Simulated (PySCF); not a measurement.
Several orderings of computed values.

Each SMILES stands for a single optimised conformer of the isolated species (atoms past krypton carry core potentials, spin–orbit coupling is left out). Electronic properties by PySCF.

The conformers computed, where there is a choice (atom-mapped SMILES and torsion angles):
- `[CH2:1]=[CH:2][P:3]([CH3:4])[CH3:5]`: C1–C2–P3–C4 32°
- `[CH2:1]=[CH:2][CH+:3][CH2:4][CH2:5][Cl:6]`: C1–C2–C3–C4 180°, C2–C3–C4–C5 143°, C3–C4–C5–Cl6 -81°
- `[CH3:1][c:2]1[cH:3][cH:4][c:5]([CH2:6][F:7])[s:8]1`: C4–C5–C6–F7 -78°
- `[CH2:1]=[CH:2][C:3]([Cl:4])([Cl:5])[C@@H:6]([CH3:7])[OH:8]`: C1–C2–C3–Cl4 124°, C2–C3–C6–C7 177°, H–O8–C6–C3 -64°
- `[CH3:1][C:2]([NH2:3])=[S:4]`: H–N3–C2–C1 180°, H–N3–C2–C1 0°
- `[NH2:1][CH:2]=[NH2+:3]`: H–N1–C2–N3 0°, H–N1–C2–N3 180°

The conformers of `ClC1CCCCCCC1` aren't listed.

**Question.** Rank by smallest rotational constant, highest first (GFN2-xTB).
A. `C=C[CH+]CCCl`
B. `C=CC(Cl)(Cl)[C@@H](C)O`
C. `C=CP(C)C`
D. `C[C@@H]1P[C@H]1C`
E. `Cc1ccc(CF)s1`

**Answer.** C (2.404 GHz), D (2.316 GHz), B (1.171 GHz), A (1.103 GHz), E (0.918 GHz).

**Question.** By how much do the two ends of that ranking differ?

**Answer.** By 1.486 GHz, between `C=CP(C)C` and `Cc1ccc(CF)s1`.

**Question.** Rank by HOMO energy, lowest first (B3LYP/def2-SVPD at PBE0-D3(BJ)/def2-SVP geometries).
A. `[F][In]([F])([F])<-[SH2]`
B. `CC(N)=S`
C. `Bc1cc(C)cs1`
D. `[NH2+]=CN`
E. `C1C(CCCCCC1)Cl`

**Answer.** D (-14.18 eV), A (-9.60 eV), E (-7.92 eV), C (-6.96 eV), B (-5.88 eV).

**Question.** Rank by lowest triplet excitation (Tamm–Dancoff), highest first (TDA wB97X-D/def2-SVPD at GFN2-xTB geometries).
A. `C=C[CH+]CCCl`
B. `C=CC(Cl)(Cl)[C@@H](C)O`
C. `CC1=CC=C(CF)S1`
D. `C[C@@H]1P[C@H]1C`

**Answer.** D (5.44 eV), B (4.41 eV), C (3.62 eV), A (2.67 eV).

**Question.** Give the two extremes of that set in kJ/mol.

**Answer.** `C=C[CH+]CCCl`: 257 kJ/mol; `C[C@@H]1P[C@H]1C`: 524 kJ/mol.

**Question.** Rank by electronic spatial extent ⟨r²⟩ about the centre of nuclear charge, lowest first (wB97X-D/def2-SVPD at GFN2-xTB geometries).
A. `CC1=CC=C(CF)S1`
B. `C=CC(Cl)(Cl)[C@@H](C)O`
C. `C=C[CH+]CCCl`
D. `C[C@@H]1P[C@H]1C`

**Answer.** D (595 bohr²), C (1012 bohr²), A (1244 bohr²), B (1268 bohr²).

**Question.** Rank by lowest singlet excitation, lowest first (TDDFT B3LYP/def2-SVPD at PBE0-D3(BJ)/def2-SVP geometries).
A. `Bc1cc(C)cs1`
B. `C1CCC(Cl)CCCC1`
C. `S=C(N)C`
D. `[F][In]([F])([F])<-[SH2]`
E. `NC=[NH2+]`

**Answer.** C (3.35 eV), A (4.31 eV), D (5.93 eV), B (7.03 eV), E (7.57 eV).

**Question.** Give the two extremes of that set as wavelengths.

**Answer.** `CC(N)=S`: 370 nm; `NC=[NH2+]`: 164 nm.

**Question.** Rank by vertical ionisation energy, lowest first (ΔSCF B3LYP/def2-SVPD at PBE0-D3(BJ)/def2-SVP geometries).
A. streptocyanine-1 (`NC=[NH2+]`)
B. chlorocyclooctane (`ClC1CCCCCCC1`)
C. thioacetamide (`CC(N)=S`)
D. In(H2S)F3 (`[F][In]([F])([F])<-[SH2]`)

**Answer.** C (8.38 eV), B (9.86 eV), D (11.93 eV), A (16.99 eV).

**Question.** By how much do the two ends of that ranking differ?

**Answer.** By 8.61 eV, between `NC=[NH2+]` and `CC(N)=S`.

Wall-clock times: TDDFT PBE0/def2-SVPD (14 atoms), 16 s; TDDFT B3LYP/def2-SVPD (5 runs, 7 to 24 atoms), 8 s to 7.3 min each; TDDFT wB97X-D/def2-SVPD (4 runs, 14 to 16 atoms), 21 to 96 s each. They ran on one thread of Arm Neoverse V2 or Intel Xeon 6975P-C (where recorded). Each time covers all that its run computed. Some hosts were shared with other jobs, which can slow a run.
